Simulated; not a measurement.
System: CH3AlF2O, net charge 0, singlet state. 
Geometry from a B3LYP-D3(BJ)/def2-TZVP optimisation:
SMILES: [O]([Al]([F])[F])C
```xyz
8

C     -2.1849    -0.2097    -0.8194
O     -1.1438     0.3435    -0.0417
Al     0.4796     0.0618     0.1933
F      1.3230     0.9991     1.2412
F      1.2820    -1.1370    -0.5957
H     -2.5964     0.5595    -1.4766
H     -2.9817    -0.5639    -0.1617
H     -1.8420    -1.0468    -1.4341
```
Charge 0, spin multiplicity 1.


Property: enthalpy of formation at 298 K (from the atomisation energy, B3LYP-D3(BJ)/def2-TZVP harmonic zero-point and thermal terms from the program, and the atoms' enthalpies of formation in the G2/97 table; no spin-orbit terms, and no core term in the frozen-core levels), in kcal/mol. Valence correlation only, unless marked. Open shells are spin-unrestricted. Spin-orbit coupling is left out. No relativistic terms. The coupled-cluster limit lacks core correlation, which all-electron functionals hold. CBS marks a two-point X^-3 extrapolation of the correlation energy; Hartree-Fock from the larger set.

| level | program | enthalpy of formation at 298 K (kcal/mol) |
|---|---|---|
| PBE/def2-TZVPD | unnamed code | -265.3 |
| B3LYP-D4/def2-TZVPD | unnamed code + dftd4 | -253.6 |
| SCS-MP2/aug-cc-pV(Q+d)Z | unnamed code | -276.1 |

Question: What does CCSD(T)/CBS(aug-cc-pV(T+d)Z,aug-cc-pV(Q+d)Z) give?

Answer: -266.0 kcal/mol
